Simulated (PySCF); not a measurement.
# methyl methanesulfonate (C2H6O3S): a tour of settings, part 2 of 2

PySCF 2.14.0. Atoms count from 0. The steps go on from the part before.

### 5 J couplings: X3LYP/pcSseg-1

The job: settings as JSON, then the geometry in Å.

```
{"job": {"kind": "j", "xc": "X3LYP", "basis": "pcSseg-1", "grid": 3, "scf": {"conv": 1e-06}}, "charge": 0, "multiplicity": 1}
C      1.952717    -0.333935    -0.080860
O      0.653518    -0.388523     0.476628
S     -0.450439     0.337055    -0.462472
C     -1.875061     0.042245     0.584926
O     -0.152397     1.732506    -0.538185
O     -0.562406    -0.383364    -1.691420
H      1.958796    -0.833749    -1.052050
H      2.256068     0.707641    -0.207984
H      2.620020    -0.842461     0.612532
H     -2.746438     0.470058     0.107072
H     -1.677135     0.519915     1.533571
H     -1.976044    -1.028074     0.692216
```

With the program's defaults for keys left out, this is: X3LYP/pcSseg-1 indirect spin-spin coupling, non-relativistic, gas phase.

Log:

```text
final grid: 148216 points
cycle   1  E = -703.1336646047  dE =  1.567e+00  |g| = 1.275e+00  |ddm| = 3.276e+00
cycle   2  E = -702.5265156489  dE =  6.071e-01  |g| = 2.244e+00  |ddm| = 2.528e+00
cycle   3  E = -703.4013771217  dE = -8.749e-01  |g| = 2.642e-01  |ddm| = 1.796e+00
cycle   4  E = -703.4131565076  dE = -1.178e-02  |g| = 1.144e-01  |ddm| = 2.566e-01
cycle   5  E = -703.4151901331  dE = -2.034e-03  |g| = 3.044e-02  |ddm| = 7.620e-02
cycle   6  E = -703.4153886302  dE = -1.985e-04  |g| = 5.255e-03  |ddm| = 2.360e-02
cycle   7  E = -703.4153943899  dE = -5.760e-06  |g| = 1.372e-03  |ddm| = 5.014e-03
cycle   8  E = -703.4153947867  dE = -3.968e-07  |g| = 2.098e-04  |ddm| = 1.400e-03
converged SCF energy = -703.4153947867

Indirect spin-spin couplings (Hz)
  i      j    bonds     total        FC       PSO       DSO        SD
  0 C    1 O    1     11.069    12.363    -1.146    -0.148         -
  0 C    2 S    2     -1.142    -0.996    -0.153     0.006         -
  0 C    3 C    3      0.512     0.564     0.064    -0.116         -
  0 C    4 O    3     -0.804    -0.789    -0.024     0.009         -
  0 C    5 O    3     -0.800    -0.785    -0.025     0.009         -
  0 C    6 H    1    153.106   151.916     0.302     0.888         -
  0 C    7 H    1    153.131   151.942     0.302     0.888         -
  0 C    8 H    1    156.619   155.502     0.321     0.796         -
  0 C    9 H    4      1.639     1.811     0.319    -0.491         -
  1 O    3 C    2    -11.487   -11.929     0.457    -0.016         -
  1 O    6 H    2     -2.519    -1.941    -0.606     0.027         -
  1 O    7 H    2     -2.522    -1.943    -0.605     0.027         -
  1 O    8 H    2    -14.248   -13.404    -0.839    -0.005         -
  1 O    9 H    3     -7.697    -7.832    -0.148     0.282         -
  1 O   10 H    3      0.448     0.434     0.130    -0.115         -
  1 O   11 H    3      0.441     0.427     0.130    -0.116         -
  2 S    3 C    1     12.158    12.975    -0.886     0.069         -
  2 S    6 H    3      0.956     1.024    -0.107     0.038         -
  2 S    7 H    3      0.947     1.015    -0.106     0.038         -
  2 S    8 H    3      6.638     6.658     0.110    -0.129         -
  2 S    9 H    2     -0.713    -0.683    -0.070     0.040         -
  2 S   10 H    2     -2.193    -2.163    -0.077     0.047         -
  2 S   11 H    2     -2.191    -2.161    -0.076     0.047         -
  3 C    4 O    2     -0.589    -1.763     1.129     0.045         -
  3 C    5 O    2     -0.585    -1.760     1.130     0.045         -
  3 C    6 H    4     -0.398    -0.211     0.226    -0.413         -
  3 C    7 H    4     -0.398    -0.211     0.225    -0.412         -
  3 C    9 H    1    154.862   153.075     0.959     0.829         -
  3 C   10 H    1    151.994   150.183     0.955     0.856         -
  3 C   11 H    1    151.994   150.183     0.955     0.856         -
  4 O    9 H    3      0.201     0.041     0.073     0.087         -
  4 O   10 H    3      0.047    -0.025     0.040     0.032         -
  4 O   11 H    3     -1.441    -1.883     0.033     0.409         -
  5 O    9 H    3      0.201     0.041     0.073     0.086         -
  5 O   10 H    3     -1.439    -1.882     0.033     0.409         -
  5 O   11 H    3      0.048    -0.024     0.040     0.032         -
  6 H    7 H    2     -8.928    -8.981     2.095    -2.042         -
  6 H    8 H    2    -10.717   -10.613     2.339    -2.443         -
  6 H    9 H    5     -0.700    -0.151     1.061    -1.610         -
  6 H   10 H    5     -0.436     0.040     1.126    -1.602         -
  6 H   11 H    5     -0.278     0.027     0.559    -0.864         -
  7 H    8 H    2    -10.707   -10.602     2.340    -2.444         -
  7 H    9 H    5     -0.699    -0.151     1.061    -1.609         -
  7 H   10 H    5     -0.276     0.027     0.555    -0.858         -
  7 H   11 H    5     -0.436     0.039     1.125    -1.601         -
  8 H   10 H    5     -0.259    -0.060     0.654    -0.853         -
  8 H   11 H    5     -0.258    -0.060     0.653    -0.852         -
  9 H   10 H    2    -11.805   -11.977     2.612    -2.440         -
  9 H   11 H    2    -11.814   -11.986     2.611    -2.439         -
 10 H   11 H    2    -11.073   -11.252     2.595    -2.416         -
```

Run time: 22 s. Hardware: 1 thread of Arm Neoverse N1, shared host; peak memory 0.72 GiB.

The basis is not made for couplings: without tight functions at the nuclei these values are rough.

Key values: J(C0,H6) 154.3 Hz, J(C3,H9) 153.0 Hz, J(S2,C3) 12.2 Hz (means over like pairs).

### 6 J couplings: PBE0/cc-pVDZ-PP

The job: settings as JSON, then the geometry in Å.

```
{"job": {"kind": "j", "xc": "PBE0", "basis": "cc-pVDZ-PP", "scf": {"max_cycle": 83}}, "charge": 0, "multiplicity": 1}
C      1.894135    -0.323917    -0.078434
O      0.633912    -0.376867     0.462329
S     -0.436926     0.326943    -0.448598
C     -1.818809     0.040978     0.567378
O     -0.147825     1.680531    -0.522039
O     -0.545534    -0.371863    -1.640677
H      1.900032    -0.808737    -1.020488
H      2.188386     0.686412    -0.201744
H      2.541419    -0.817187     0.594156
H     -2.664045     0.455956     0.103860
H     -1.626821     0.504318     1.487564
H     -1.916763    -0.997232     0.671450
```

Method: PBE0/cc-pVDZ-PP.

Log:

```text
KeyError: 'Element c (Z=6) not found in basis cc-pVDZ-PP version 0'
```

Wall time 0.02 s (1 thread of Arm Neoverse N1, shared host).

Why it failed: The basis cc-pVDZ-PP has no functions for an element of the molecule, so the input was refused before any integral. The remedy is to choose a basis that covers all elements.

### 7 Run by run: spin-spin couplings

Couplings (Hz), each a mean over the pairs like the one named, with basis size and wall time:

| run | C0–H6 | C3–H9 | C0–O1 | H9–H10 | H6–H7 | S2–C3 | O1–C3 | functions | time |
| --- | --- | --- | --- | --- | --- | --- | --- | --- | --- |
| BHandHLYP/Sadlej pVTZ | 151.4 | 144.7 | 18.3 | -13.5 | -12.3 | 12.2 | -11.6 | 206 | 58 s |
| X3LYP/pcSseg-1 | 154.3 | 153.0 | 11.1 | -11.6 | -10.1 | 12.2 | -11.5 | 139 | 22 s |

### 8 Outcome

What follows sums up all 2 parts.

| quantity | value |
| --- | --- |
| 13C shifts against TMS (PBE0/pcSseg-1) | 48.0, 43.4 ppm |
| 1H shifts against TMS (PBE0/pcSseg-1, means over atoms taken as alike) | 4.00, 2.70 ppm |
| 17O shifts against H2O (PBE0/pcSseg-1, means over atoms taken as alike) | 227.0, 175.3 ppm |
| 33S shifts against CS2 (PBE0/pcSseg-1) | 322 ppm |
| largest coupling of the table (BHandHLYP/Sadlej pVTZ) | 1J(C,H) C0–H6, 151.4 Hz |
| range of J(C0,H6), mean over like pairs | 151.4 to 154.3 Hz |
| property runs in this session | 5, of which 1 failed and 1 gave unsound results |

Single values in the summary come from the first run of each kind that ended normally (PBE0/pcSseg-1; BHandHLYP/Sadlej pVTZ), which need not be the best level. C0 (methyl carbon bonded to O) lies farthest downfield among carbon, at 48.0 ppm; deshielded by the electronegative neighbour. H6, H7, H8 (mean) (hydrogen on a methyl carbon bonded to O) lies farthest downfield among hydrogen, at 4.00 ppm; its carbon carries O, an electronegative neighbour. At PBE0/pcSseg-1: The largest span, 320 ppm, is at S2, where the paramagnetic term is -872 ppm. In the run at BHandHLYP/Sadlej pVTZ, the largest coupling of the table is C0–H6 (mean over like pairs), 151.4 Hz, of which the Fermi-contact term gives 150.6 Hz. Couplings across rotatable bonds belong to this one conformer; where others are populated, the observed values are averages. The coupling C0–H6, as a mean over pairs of its kind, runs from 151.4 Hz (BHandHLYP/Sadlej pVTZ) to 154.3 Hz (X3LYP/pcSseg-1). Couplings from bases without tight functions are rough.
